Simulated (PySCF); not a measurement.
One formula, C3H5FS, several structures.

PySCF, CAM-B3LYP/def2-SVPD, density fitting, gas phase; each molecule at its own PBE0-D3(BJ)/def2-SVP geometry, one conformer. Singlet excitations by full TDDFT with frozen cores, triplets by Tamm–Dancoff TDDFT and ionisation energies by ΔSCF, from the lowest of the holes tried. 

Torsions of the conformers computed, which needn't be the lowest (atom-mapped SMILES):
- `[CH3:1][S:2]/[CH:3]=[CH:4]/[F:5]`: C1–S2–C3–C4 180°
- `[F:1][C@@H:2]1[CH2:3][C@@H:4]1[SH:5]`: H–S5–C4–C3 -133°
- `[F:1][C@@H:2]1[CH2:3][C@H:4]1[SH:5]`: H–S5–C4–C3 146°
- `[F:1][CH2:2][C@H:3]1[CH2:4][S:5]1`: F1–C2–C3–C4 83°
- `[CH2:1]=[CH:2][S:3][CH2:4][F:5]`: C1–C2–S3–C4 16°, C2–S3–C4–F5 -73°
- `[CH3:1][S:2]/[CH:3]=[CH:4]\[F:5]`: C1–S2–C3–C4 2°
- `[CH3:1][C:2](=[S:3])[CH2:4][F:5]`: C1–C2–C4–F5 -1°
- `[CH2:1]=[C:2]([F:3])[S:4][CH3:5]`: C1–C2–S4–C5 -142°

Reference: `CS/C=C/F`, with HOMO energy -7.42 eV, LUMO energy 1.06 eV, lowest singlet excitation 5.12 eV, lowest triplet excitation 3.64 eV, mean polarisability 61.0 au, dipole moment 1.94 D and vertical ionisation energy 8.33 eV.

Changes against it:

```tsv
molecule	Δ electronic energy (kcal/mol)	Δ HOMO energy (eV)	Δ LUMO energy (eV)	Δ lowest singlet excitation (eV)	Δ lowest triplet excitation (eV)	Δ mean polarisability (au)	Δ dipole moment (D)	Δ vertical ionisation energy (eV)
C[C@@H]1S[C@H]1F	-9.4	-1.00	-0.27	-0.10	+0.94	-4.3	+0.47	+1.07
FC[C@H]1CS1	-8.5	-0.89	-0.33	-0.22	+0.82	-5.0	-1.53	+0.99
C=CSCF	-1.2	-0.61	-0.27	+0.57	+0.24	-1.1	-0.47	+0.60
C[C@@]1(F)CS1	-11.5	-0.91	-0.37	-0.22	+0.82	-4.6	+0.32	+1.00
CS/C=C\F	-1.7	-0.07	+0.02	+0.25	+0.22	-0.9	-1.63	+0.07
FC1CSC1	-10.0	-0.70	-0.31	-0.32	+0.67	-5.8	-1.53	+0.78
CC(=S)CF	-10.6	-0.67	-2.27	-2.51	-1.46	-0.7	-0.84	+0.67
C=C(F)SC	-3.4	-0.56	-0.30	+0.27	+0.31	0.0	-0.84	+0.55
F[C@H]1CCS1	-9.5	-0.82	-0.45	-0.36	+0.64	-5.7	+0.75	+0.90
```

Rows whose labels were lost:

```
row  Δ electronic energy (kcal/mol)  Δ HOMO energy (eV)  Δ LUMO energy (eV)  Δ lowest singlet excitation (eV)  Δ lowest triplet excitation (eV)  Δ mean polarisability (au)  Δ dipole moment (D)  Δ vertical ionisation energy (eV)
  P                            -0.3               -1.04               -0.07                             +0.52                             +1.55                        -4.9                -1.55                              +1.16
  Q                            +1.2               -0.95               -0.02                             +0.60                             +1.62                        -5.2                +0.30                              +1.09
  R                            -9.1               -0.99               -0.26                             -0.08                             +0.97                        -4.4                +0.19                              +1.06
```

Task: Which row belongs to which of `C[C@@H]1S[C@@H]1F`, `F[C@@H]1C[C@@H]1S` and `F[C@@H]1C[C@H]1S`?

Result: P = `F[C@@H]1C[C@H]1S`, Q = `F[C@@H]1C[C@@H]1S` and R = `C[C@@H]1S[C@@H]1F`. P and Q are told apart most clearly by the dipole moment (-1.55 against +0.30 D); P and R are told apart most clearly by the dipole moment (-1.55 against +0.19 D); Q and R are told apart most clearly by the electronic energy (+1.2 against -9.1 kcal/mol); R comes close to the labelled row of `C[C@@H]1S[C@H]1F` in every column.

Task: Fit a straight line for the change of the LUMO energy against that of the lowest singlet excitation over the labelled rows, and test it on P, Q and R.

Result: Over the 9 labelled rows the slope is 0.723 eV/eV, the intercept -0.29 eV, r = 0.95 and the standard error 0.21 eV. P: predicted +0.08, computed -0.07 eV; Q: predicted +0.14, computed -0.02 eV; R: predicted -0.35, computed -0.26 eV. The mean miss is 0.13 eV, against 0.39 eV for guessing the labelled rows' mean: the line carries over to these rows.

Timing: 13 timed runs behind this (TDDFT CAM-B3LYP/def2-SVPD; inputs of 10 atoms) took 23 to 57 s of wall time each (median 29 s), on one thread (processor not recorded).
